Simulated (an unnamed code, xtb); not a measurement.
**Ligand exchange: BH2(NH2) + MgH(SH) → BH2(SH) + MgH(NH2)**

Species: BH2(NH2), singlet; MgH(SH), singlet; BH2(SH), singlet; MgH(NH2), singlet. The partners trade NH2 for SH: B–NH2 and Mg–SH bonds give way to B–SH and Mg–NH2.

Shapes, held fixed at every level: PBE0-D4/def2-TZVP. Programs: unnamed code, xtb 6.7.1. The zero-point and thermal change to 298 K, harmonic and unscaled (PBE0-D4/def2-TZVP), is -6.0 kJ/mol.

Task: Estimate ΔH(298 K) of this reaction.

Result: The highest level, CCSD(T)/def2-TZVPP, gives ΔH(298 K) = +115.7 kJ/mol; the levels span +115.7 to +179.1. GFN0-xTB strays far from the other rows. The column of differences is taken from that level and isn't an error. No measured value is set beside it here. Outer-core shells of Mg are correlated, in sets that cover them unevenly. Core time is wall time times threads, on shared x86 and Arm servers, and rough.

```csv
level,kind,ΔH(298 K) (kJ/mol),less CCSD(T)/def2-TZVPP,core time (sum over the molecules)
GFN0-xTB,semi-empirical,+179.1,+63.4,–
HF/def2-SVP,Hartree–Fock,+138.6,+22.9,–
SPW92/def2-TZVPP,LDA,+121.1,+5.4,3.3 s
PBE-D4/def2-TZVPP,GGA,+115.9,+0.2,5.9 s
r2SCAN0-D4/def2-TZVPP,global hybrid,+122.2,+6.5,10 s
wB97X-V/def2-TZVPP,range-separated hybrid,+118.8,+3.1,17 s
CCSD(T)/def2-SVP,coupled cluster or CI,+124.5,+8.8,2.9 s
CCSD/def2-SVP,coupled cluster or CI,+126.2,+10.5,–
CCSD(T)/def2-TZVPP,coupled cluster or CI,+115.7,0.0,21 s
```

Cost: 39 timed runs behind this, on 1 to 2 threads of various AMD EPYC, Arm Neoverse and Intel Xeon processors (where recorded). For example: PBE0-D4/def2-TZVP vibrational analysis in the unnamed code (4 runs, 4 to 6 atoms), 8 to 17 s each on 2 threads. Each time covers all that its run computed. Some hosts were shared, and the unnamed code was a development build.
